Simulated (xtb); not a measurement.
Here is a job for xtb.
```
$ xtb mol.xyz --gfn 2 --chrg 0 --uhf 1 --json

# file mol.xyz
7

C     -0.16079522    -0.43123962     0.82496890
N     -0.04690199     0.84606507     0.03823031
C     -0.06119334    -0.43157791    -0.65959021
H      0.89857707     1.26186457     0.00389369
H     -0.96343833    -0.59326471    -1.26661453
H      0.87775281    -0.71036885     1.24431280
H      0.84735364    -0.70378134    -1.24147629
```

What partial charges in atom order does GFN2-xTB (xtb) give?

C1 -0.04, N2 -0.23, C3 0.02, H4 0.15, H5 0.05, H6 0.04, H7 0.01

Predict the total energy from GFN2-xTB.

-9.082990 Ha

Predict the dipole moment from GFN2-xTB.

2.09 D
